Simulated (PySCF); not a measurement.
# 2-cyclopenten-1-ol: runs on many settings

Aim: see how 2-cyclopenten-1-ol (`O[C@H]1C=CCC1`) answers to the choice of functional, basis, grid and SCF options.

Computed with PySCF 2.14.0, with density-fitted response routines of our own, on a single molecule in the gas phase. Atoms are numbered from 0 throughout.

## Step 1: The molecule as given

14 atoms, charge 0, multiplicity 1; geometry from: GFN2-xTB.

Bonds of the start (Å): O0–C1 1.41, C1–C2 1.51, C2–C3 1.32, C3–C4 1.50, C4–C5 1.54, C5–C1 1.54, O0–H6 0.96, C1–H7 1.11, C2–H8 1.08, C3–H9 1.08, C4–H10 1.09, C4–H11 1.09, C5–H12 1.09, C5–H13 1.09.

## Step 2: NMR shieldings: PBE0/pcSseg-1

Job settings and geometry (Å):

```
{"job": {"kind": "nmr", "xc": "PBE0", "basis": "pcSseg-1"}, "charge": 0, "multiplicity": 1}
O      2.053882    -0.717347    -0.280604
C      0.937433    -0.191694     0.410496
C      0.489964     1.159322    -0.085832
C     -0.795679     1.177276    -0.387879
C     -1.457719    -0.143515    -0.145415
C     -0.284921    -1.091286     0.153049
H      2.773587    -0.078800    -0.238599
H      1.176630    -0.131871     1.487956
H      1.180541     1.982430    -0.163219
H     -1.352046     2.026401    -0.747377
H     -2.045586    -0.465964    -1.006351
H     -2.137774    -0.068471     0.707483
H     -0.486789    -1.753324     0.991807
H     -0.052200    -1.703630    -0.717679
```

Level: GIAO PBE0/pcSseg-1 NMR shielding, non-relativistic, gas phase.

The run is started by

```sh
$ OMP_NUM_THREADS=1 python probes_run.py task.json out
```

This one command runs all jobs of the session in turn.

The log of the run:

```text
coarse grid: 11480 points
cycle   1  E = -270.0604046840  dE =  8.561e-01  |g| = 6.523e-01  |ddm| = 3.278e+00
cycle   2  E = -270.0044001629  dE =  5.600e-02  |g| = 8.715e-01  |ddm| = 1.308e+00
cycle   3  E = -270.1446435144  dE = -1.402e-01  |g| = 7.406e-02  |ddm| = 8.207e-01
cycle   4  E = -270.1455561934  dE = -9.127e-04  |g| = 3.314e-02  |ddm| = 8.718e-02
cycle   5  E = -270.1458086832  dE = -2.525e-04  |g| = 5.076e-03  |ddm| = 3.310e-02
cycle   6  E = -270.1458134039  dE = -4.721e-06  |g| = 1.902e-03  |ddm| = 6.272e-03
final grid: 110224 points
cycle   7  E = -270.1927749088  dE = -2.605e-05  |g| = 1.034e-02  |ddm| = 3.076e-02
cycle   8  E = -270.1927522935  dE =  2.262e-05  |g| = 1.477e-02  |ddm| = 1.954e-02
cycle   9  E = -270.1927983159  dE = -4.602e-05  |g| = 1.191e-03  |ddm| = 1.167e-02
cycle  10  E = -270.1927986317  dE = -3.157e-07  |g| = 2.807e-04  |ddm| = 1.117e-03
cycle  11  E = -270.1927986482  dE = -1.654e-08  |g| = 1.140e-04  |ddm| = 3.256e-04
cycle  12  E = -270.1927986510  dE = -2.800e-09  |g| = 2.650e-05  |ddm| = 1.121e-04
cycle  13  E = -270.1927986512  dE = -1.427e-10  |g| = 3.714e-06  |ddm| = 2.567e-05
converged SCF energy = -270.1927986512

GIAO shielding tensors (ppm)
atom      isotropic    diamagn.    paramagn.     s11        s22        s33       span
  0 O      271.426     387.149    -115.723    226.031    257.296    330.951    104.920
  1 C      103.279     243.144    -139.865     74.219    103.582    132.036     57.817
  2 C       44.485     255.876    -211.391    -60.330     64.658    129.126    189.455
  3 C       46.101     254.417    -208.316    -62.443     56.218    144.528    206.971
  4 C      150.476     247.033     -96.558    126.520    152.953    171.954     45.434
  5 C      152.598     245.703     -93.105    122.889    158.066    176.840     53.951
  6 H       31.095      31.251      -0.156     21.768     27.853     43.665     21.897
  7 H       26.287      29.976      -3.689     22.759     26.381     29.722      6.963
  8 H       25.899      32.018      -6.118     24.130     26.113     27.456      3.325
  9 H       25.699      30.890      -5.191     24.257     25.526     27.314      3.058
 10 H       29.083      29.257      -0.174     24.685     27.225     35.340     10.655
 11 H       29.229      29.251      -0.022     24.959     27.225     35.504     10.544
 12 H       29.321      29.491      -0.170     25.023     27.971     34.970      9.947
 13 H       29.832      29.646       0.186     25.245     29.322     34.929      9.684
```

It took 13 s on 1 thread of Arm Neoverse V1, shared host; peak memory 0.69 GiB.

Shifts follow as δ = σ(reference) − σ, with reference shieldings (ppm) from runs at the same level and on the same kind of geometry: 1H TMS 31.72, 13C TMS 186.9, 17O H2O 336.1. The references are single molecules in the gas phase, so shifts against H2O, NH3, PH3, H3PO4 or CFCl3 are not on the usual liquid scales and can be off by tens of ppm.

| atoms | environment | σ (ppm) | δ (ppm) | δ scaled to CDCl3 |
| --- | --- | --- | --- | --- |
| C2 | alkene CH | 44.5 | 142.4 | 137.1 |
| C3 | alkene CH | 46.1 | 140.8 | 135.5 |
| C1 | allylic sp3 CH bonded to O | 103.3 | 83.6 | 79.7 |
| C4 | allylic sp3 CH2 | 150.5 | 36.4 | 33.7 |
| C5 | sp3 CH2 in a ring | 152.6 | 34.3 | 31.6 |
| H9 | hydrogen on an alkene CH | 25.70 | 6.02 | 5.78 |
| H8 | hydrogen on an alkene CH | 25.90 | 5.82 | 5.59 |
| H7 | hydrogen on an allylic sp3 CH bonded to O | 26.29 | 5.43 | 5.22 |
| H10 | hydrogen on an allylic sp3 CH2 | 29.08 | 2.63 | 2.59 |
| H11 | hydrogen on an allylic sp3 CH2 | 29.23 | 2.49 | 2.45 |
| H12 | hydrogen on an sp3 CH2 in a ring | 29.32 | 2.40 | 2.36 |
| H13 | hydrogen on an sp3 CH2 in a ring | 29.83 | 1.88 | 1.88 |
| H6 | hydrogen on an alcohol oxygen | 31.10 | 0.62 | – |
| O0 | alcohol oxygen | 271.4 | 64.7 | – |

The scaled column applies a straight-line fit of computed shieldings to shifts measured in CDCl3 (root-mean-square error 0.16 ppm for H, 1.9 ppm for C).

The run also stored atomic charges by several schemes (e):

| atoms | Mulliken | IAO | Hirshfeld | ESP fit |
| --- | --- | --- | --- | --- |
| O0 | -0.44 | -0.55 | -0.23 | -0.71 |
| C1 | 0.06 | 0.09 | 0.04 | 0.53 |
| C2 | -0.12 | -0.19 | -0.07 | -0.42 |
| C3 | -0.16 | -0.14 | -0.04 | -0.06 |
| C4 | -0.19 | -0.27 | -0.07 | -0.05 |
| C5 | -0.20 | -0.27 | -0.07 | -0.20 |

Mayer bond orders: O0–C1 0.95, C1–C2 1.00, C2–C3 1.88, C3–C4 1.04, C4–C5 1.03, C5–C1 1.01.

Ring of atoms C1, C2, C3, C4, C5: NICS(0) -2.6, NICS(1) -3.3, NICS(1)zz -3.1 ppm (means of both faces). The ring holds saturated atoms, so no π current runs round it: these values come from its σ bonds, any local π bonds and neighbouring rings, and say nothing of aromaticity.

## Step 3: Excited states and response: PBE0/def2-SVPD

The job, as its differences from that of step 2:

```diff
@@ -1,2 +1,2 @@
-{"job": {"kind": "nmr", "xc": "PBE0", "basis": "pcSseg-1"}, "charge": 0, "multiplicity": 1}
+{"job": {"kind": "uv", "xc": "PBE0", "basis": "def2-SVPD", "nstates": 6, "ntriplets": 2}, "charge": 0, "multiplicity": 1}
 O      2.053882    -0.717347    -0.280604
```

Level: TDDFT PBE0/def2-SVPD, vertical, gas phase, core orbitals frozen in the response.

The log of the run:

```text
coarse grid: 11480 points
cycle   1  E = -269.9212967506  dE =  7.964e-01  |g| = 6.176e-01  |ddm| = 5.496e+00
cycle   2  E = -269.8442259585  dE =  7.707e-02  |g| = 8.931e-01  |ddm| = 2.031e+00
cycle   3  E = -270.0016803988  dE = -1.575e-01  |g| = 8.451e-02  |ddm| = 1.095e+00
cycle   4  E = -270.0029765370  dE = -1.296e-03  |g| = 3.485e-02  |ddm| = 1.864e-01
cycle   5  E = -270.0032704777  dE = -2.939e-04  |g| = 5.332e-03  |ddm| = 7.814e-02
cycle   6  E = -270.0032763357  dE = -5.858e-06  |g| = 1.727e-03  |ddm| = 1.566e-02
final grid: 110224 points
cycle   7  E = -270.0492347413  dE = -2.854e-05  |g| = 1.003e-02  |ddm| = 1.247e-01
cycle   8  E = -270.0492136286  dE =  2.111e-05  |g| = 1.420e-02  |ddm| = 3.660e-02
cycle   9  E = -270.0492576640  dE = -4.404e-05  |g| = 1.129e-03  |ddm| = 2.071e-02
cycle  10  E = -270.0492579415  dE = -2.774e-07  |g| = 2.354e-04  |ddm| = 1.968e-03
cycle  11  E = -270.0492579530  dE = -1.153e-08  |g| = 7.260e-05  |ddm| = 6.784e-04
cycle  12  E = -270.0492579540  dE = -9.720e-10  |g| = 3.999e-05  |ddm| = 1.894e-04
cycle  13  E = -270.0492579544  dE = -3.926e-10  |g| = 3.739e-06  |ddm| = 7.723e-05
converged SCF energy = -270.0492579544

Static polarisability (au): isotropic 61.240, principal 49.746 60.605 73.368

Singlet excitations
state   eV       nm        f      main configurations
  1   6.6006    187.8   0.01444   H-1->L 0.77, H->L 0.19
  2   6.8373    181.3   0.07628   H->L+1 0.51, H->L 0.32, H-1->L 0.14
  3   6.9897    177.4   0.09790   H->L+1 0.34, H->L 0.33, H->L+2 0.21
  4   7.2047    172.1   0.00531   H-1->L+1 0.70, H->L+2 0.16, H-1->L+2 0.10
  5   7.3598    168.5   0.06531   H->L+2 0.61, H-1->L+1 0.12, H->L+1 0.10
  6   7.7840    159.3   0.03940   H->L+3 0.93

Triplet excitations (Tamm-Dancoff, eV): 4.3845 6.3329
```

Wall time 21 s (1 thread of Arm Neoverse V1, shared host); peak memory 0.75 GiB.

The orbitals next to the gap, with their largest atomic shares:

| orbital | eV | atoms |
| --- | --- | --- |
| HOMO−3 | -9.86 | C5 29 %, C4 18 %, H12 16 % |
| HOMO−2 | -9.32 | O0 26 %, C1 21 %, C5 19 % |
| HOMO−1 | -7.86 | O0 61 %, C1 13 %, C2 9 % |
| HOMO | -7.27 | C2 31 %, C3 30 %, C4 9 % |
| LUMO | 0.25 | C3 30 %, C2 26 %, O0 10 % |
| LUMO+1 | 0.79 | O0 17 %, C2 15 %, H6 12 % |
| LUMO+2 | 1.12 | C4 16 %, O0 13 %, C3 12 % |

With each of the 6 states as a Gaussian band of 0.4 eV half-width at 1/e, the curve within the window shown has maxima at 177 nm (ε 8,200) L/(mol cm). Beyond the last state computed it falls off for lack of states. The curve at chosen wavelengths:

(nm, ε (L/mol/cm)): (153, 1013), (155, 1509), (157, 2045), (159, 2593), (161, 3156), (164, 4084), (166, 4792), (168, 5571), (170, 6381), (172, 7145), (174, 7762), (176, 8121), (178, 8142), (181, 7496), (183, 6686), (185, 5694), (187, 4638), (189, 3623), (191, 2720), (193, 1969), (195, 1378), (198, 761), (200, 495), (202, 313), (204, 193), (206, 117)

Further results of this job:

| property | computed |
| --- | --- |
| dipole moment (D) | 1.50 |
| polarisability (Å³) | 9.07 |
| HOMO–LUMO gap (eV) | 7.52 |
| −ε(HOMO) (eV) | 7.27 |

## Step 4: Shielding tensors: PBE0/pcSseg-1

The job, as its differences from that of step 3:

```diff
@@ -1,2 +1,2 @@
-{"job": {"kind": "uv", "xc": "PBE0", "basis": "def2-SVPD", "nstates": 6, "ntriplets": 2}, "charge": 0, "multiplicity": 1}
+{"job": {"kind": "nmr", "xc": "PBE0", "basis": "pcSseg-1", "pop": false, "scf": {"guess": "vsap"}}, "charge": 0, "multiplicity": 1}
 O      2.053882    -0.717347    -0.280604
```

Level: GIAO PBE0/pcSseg-1 NMR shielding, non-relativistic, gas phase.

The log of the run:

```text
final grid: 110224 points
cycle   1  E = -266.9476855367  dE =  1.742e+00  |g| = 3.540e+00  |ddm| = 8.140e+00
cycle   2  E = -265.6522364461  dE =  1.295e+00  |g| = 4.441e+00  |ddm| = 8.575e+00
cycle   3  E = -270.0545640906  dE = -4.402e+00  |g| = 7.506e-01  |ddm| = 3.064e+00
cycle   4  E = -270.0835087164  dE = -2.894e-02  |g| = 6.547e-01  |ddm| = 1.012e+00
cycle   5  E = -270.1901334425  dE = -1.066e-01  |g| = 1.028e-01  |ddm| = 5.993e-01
cycle   6  E = -270.1925335411  dE = -2.400e-03  |g| = 3.295e-02  |ddm| = 1.142e-01
cycle   7  E = -270.1927921098  dE = -2.586e-04  |g| = 5.543e-03  |ddm| = 3.058e-02
cycle   8  E = -270.1927971784  dE = -5.069e-06  |g| = 2.795e-03  |ddm| = 6.298e-03
cycle   9  E = -270.1927986362  dE = -1.458e-06  |g| = 2.690e-04  |ddm| = 2.493e-03
cycle  10  E = -270.1927986499  dE = -1.373e-08  |g| = 7.517e-05  |ddm| = 3.021e-04
cycle  11  E = -270.1927986510  dE = -1.136e-09  |g| = 2.497e-05  |ddm| = 8.007e-05
cycle  12  E = -270.1927986512  dE = -1.452e-10  |g| = 3.295e-06  |ddm| = 2.194e-05
converged SCF energy = -270.1927986512

GIAO shielding tensors (ppm)
atom      isotropic    diamagn.    paramagn.     s11        s22        s33       span
  0 O      271.424     387.149    -115.725    226.029    257.294    330.950    104.922
  1 C      103.278     243.144    -139.865     74.218    103.581    132.035     57.817
  2 C       44.485     255.876    -211.391    -60.329     64.659    129.126    189.455
  3 C       46.101     254.417    -208.316    -62.443     56.218    144.529    206.971
  4 C      150.476     247.033     -96.557    126.520    152.953    171.954     45.434
  5 C      152.598     245.703     -93.105    122.889    158.066    176.840     53.951
  6 H       31.095      31.251      -0.156     21.768     27.853     43.665     21.897
  7 H       26.287      29.976      -3.689     22.759     26.381     29.722      6.962
  8 H       25.899      32.018      -6.118     24.130     26.113     27.456      3.325
  9 H       25.699      30.890      -5.191     24.257     25.526     27.314      3.057
 10 H       29.083      29.257      -0.174     24.685     27.225     35.340     10.655
 11 H       29.229      29.251      -0.022     24.959     27.225     35.504     10.544
 12 H       29.321      29.491      -0.170     25.023     27.971     34.970      9.947
 13 H       29.832      29.646       0.186     25.245     29.322     34.929      9.684
```

Run time: 13 s. Hardware: 1 thread of Arm Neoverse V1, shared host; peak memory 0.67 GiB.

In short: δ C2 142.4, C3 140.8, C1 83.6, C4 36.4, H9 6.02, H8 5.82 ppm.

(Part 1 of 2 ends here.)
